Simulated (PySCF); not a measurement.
`C=C/C=C\C` in a uniform electric field

C5H8.
SMILES with atom numbers: `[CH2:1]=[CH:2]/[CH:3]=[CH:4]\[CH3:5]` (hydrogens: H6, H7 on C1; H8 on C2; H9 on C3; H10 on C4; H11, H12, H13 on C5)

Cartesian coordinates in Å at the PBE0-D3(BJ)/def2-SVP level; atoms count from 1:
```
atom  x, y, z in Å
C1     2.1546   -0.8183   -0.9548
C2     0.9899   -0.5864   -0.3316
C3     0.2145    0.6312   -0.4982
C4    -0.9534    0.9281    0.1015
C5    -1.7161    0.0918    1.0732
H6     2.5903   -0.0810   -1.6367
H7     2.7091   -1.7474   -0.8046
H8     0.5943   -1.3527    0.3438
H9     0.6382    1.3725   -1.1854
H10   -1.4022    1.8993   -0.1380
H11   -1.7069    0.5521    2.0764
H12   -1.3190   -0.9276    1.1702
H13   -2.7753    0.0165    0.7777
```

Level: wB97X-D/def2-SVPD (PySCF); nuclei fixed, core orbitals frozen in the response. Permanent dipole (-0.470, 0.021, 0.329) D (1 au = 2.5417 D). Static polarisability (au):

```
x    90.16 -15.33 -21.25
y   -15.33  59.00   2.14
z   -21.25   2.14  57.74
```

Only the terms in μ and α are kept: μ(F) = μ + αF and ΔE = −μ·F − ½ F·αF.

Question: Apply 0.005 au along ±x, ±y and ±z in turn. Tabulate induced and total dipoles and both energy terms.

Answer: 
```json
{"field along": "+x", "induced x (D)": "1.146", "induced y (D)": "-0.195", "induced z (D)": "-0.270", "total size (D)": "0.700", "−μ·F (kJ/mol)": "+2.427", "−½F·αF (kJ/mol)": "-2.959"}
{"field along": "−x", "induced x (D)": "-1.146", "induced y (D)": "0.195", "induced z (D)": "0.270", "total size (D)": "1.737", "−μ·F (kJ/mol)": "-2.427", "−½F·αF (kJ/mol)": "-2.959"}
{"field along": "+y", "induced x (D)": "-0.195", "induced y (D)": "0.750", "induced z (D)": "0.027", "total size (D)": "1.078", "−μ·F (kJ/mol)": "-0.108", "−½F·αF (kJ/mol)": "-1.936"}
{"field along": "−y", "induced x (D)": "0.195", "induced y (D)": "-0.750", "induced z (D)": "-0.027", "total size (D)": "0.835", "−μ·F (kJ/mol)": "+0.108", "−½F·αF (kJ/mol)": "-1.936"}
{"field along": "+z", "induced x (D)": "-0.270", "induced y (D)": "0.027", "induced z (D)": "0.734", "total size (D)": "1.296", "−μ·F (kJ/mol)": "-1.699", "−½F·αF (kJ/mol)": "-1.895"}
{"field along": "−z", "induced x (D)": "0.270", "induced y (D)": "-0.027", "induced z (D)": "-0.734", "total size (D)": "0.452", "−μ·F (kJ/mol)": "+1.699", "−½F·αF (kJ/mol)": "-1.895"}
```

Question: For the field (0.0005, -0.0035, 0.0005) au, what is the induced dipole, and what angle does it make with the field?

Answer: αF = (0.224, -0.542, 0.027) D, at 15.2° to the field. The polarisability along this direction, F·αF/F², is 62.37 au, against a mean of 68.97 au.

Question: At what field along the permanent dipole would the induced dipole along it equal the permanent one, in this linear picture?

Answer: The polarisability along the dipole is 100.42 au, so F = 0.2259 au / 100.42 au = 0.0022 au = 0.12 V/Å; higher-order terms are ignored.

Question: What field makes μF equal to kT at 400 K?

Answer: kT = 1.2667 × 10⁻³ Eh, so F = 0.00561 au = 28.8 MV/cm.

Question: A unit point charge sits 18 Å away. Estimate the induction energy −αe²/2R⁴ with the mean polarisability, treating the molecule as a point.

Answer: R = 34.02 bohr, so the energy is −69.0/(2 × 34.02⁴) Eh = -0.0676 kJ/mol. The charge–dipole term at its most favourable orientation, −μe/R², is -0.513 kJ/mol.

Geometry: PBE0-D3(BJ)/def2-SVP, one conformer, isolated molecule.

wB97X-D is run here without its empirical dispersion term; that term would change no orbital, density or response property at a fixed geometry.

Run time: the TDDFT wB97X-D/def2-SVPD run behind this (13 atoms in its input) took 16 s of wall time on one thread of Arm Neoverse V1, with a peak memory of 0.75 GiB. The host was shared with other jobs, which can slow a run.
